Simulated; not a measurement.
Born–Oppenheimer molecular dynamics of ClH₄NSi (7 atoms, charge 0, multiplicity 1). It starts at the highest image of a converged band. Of that band: Neighbouring images differ by up to 1.5 eV, so the band resolves the path poorly. A vibrational analysis at the climbing image gives one clearly imaginary mode, 724i cm⁻¹: a first-order saddle point.

All numbers below come from RKS PBE0-D4/def2-SVP.

```yaml
ensemble: NVE (velocity Verlet)
time_step: 0.5 fs
steps_asked: 200
starting_velocities_drawn_for: 300 K
seed: 8801
```

First frame:

```xyz
7
Properties=species:S:1:pos:R:3
Si 0.219 0.064 -0.530
Cl 1.196 -0.091 1.966
H 1.556 0.081 0.439
N -0.806 1.411 -0.707
H -1.808 1.393 -0.553
H -0.449 2.351 -0.833
H -0.739 -1.080 -0.369
```

Problem. What does the run give?

Solution. All steps were run.

* steps done: 200
* time covered: 100 fs
* mean temperature over the second half: 2532 K
* spread of the potential energy over the second half: 60.4 meV per atom
* mean potential energy of the second half above the start: -206.1 meV per atom

The conserved energy stayed within 0.28 meV per atom of its start (net change 0.0073 meV per atom), so the integration is sound. The kinetic energy rose, since the run started high on the potential surface and went downhill. A run of 0.1 ps of so small a system gives no equilibrium averages. The orbitals stay closed-shell, which can raise the energy where a bond breaks towards radicals; this wasn't checked here.

Problem. What happens to the structure?

Solution. Between its relaxed ends the band would form Cl2–H3 and break Si1–Cl2, Si1–H3. These pairs go: Cl2–H3 1.58 → 3.43 Å, Si1–Cl2 2.68 → 2.32 Å, Si1–H3 1.65 → 1.46 Å. In the last frame they stand as before the step (other bonds may differ from the relaxed reactants and products). It ends as one piece, ClH4NSi. Pairs count as bonded within 1.25 times the sum of covalent radii (0.12 Å more for H–H). This is one draw of velocities; another would differ in detail.

Problem. How do temperature and energy run in time?

Solution. 
| time (fs) | T (K) | potential energy less start (eV) | conserved less start (meV/atom) |
| --- | --- | --- | --- |
| 0 | 300 | 0.000 | 0.00 |
| 5 | 185 | 0.074 | 0.03 |
| 10 | 100 | 0.130 | 0.05 |
| 15 | 54 | 0.160 | 0.08 |
| 20 | 184 | 0.076 | 0.08 |
| 25 | 228 | 0.048 | 0.11 |
| 30 | 187 | 0.074 | 0.11 |
| 35 | 226 | 0.049 | 0.12 |
| 40 | 648 | -0.224 | 0.11 |
| 45 | 1767 | -0.948 | 0.00 |
| 50 | 2675 | -1.536 | -0.15 |
| 55 | 2160 | -1.202 | 0.00 |
| 60 | 1792 | -0.964 | 0.01 |
| 65 | 2423 | -1.371 | 0.08 |
| 70 | 3446 | -2.035 | -0.18 |
| 75 | 2638 | -1.511 | -0.04 |
| 80 | 1658 | -0.878 | -0.07 |
| 85 | 1857 | -1.007 | -0.02 |
| 90 | 3188 | -1.867 | -0.10 |
| 95 | 3349 | -1.971 | -0.06 |
| 100 | 2749 | -1.583 | 0.01 |

The run took 5.7 min on 1 thread of Arm Neoverse V2, with other jobs on the host, peak memory 0.12 GiB.
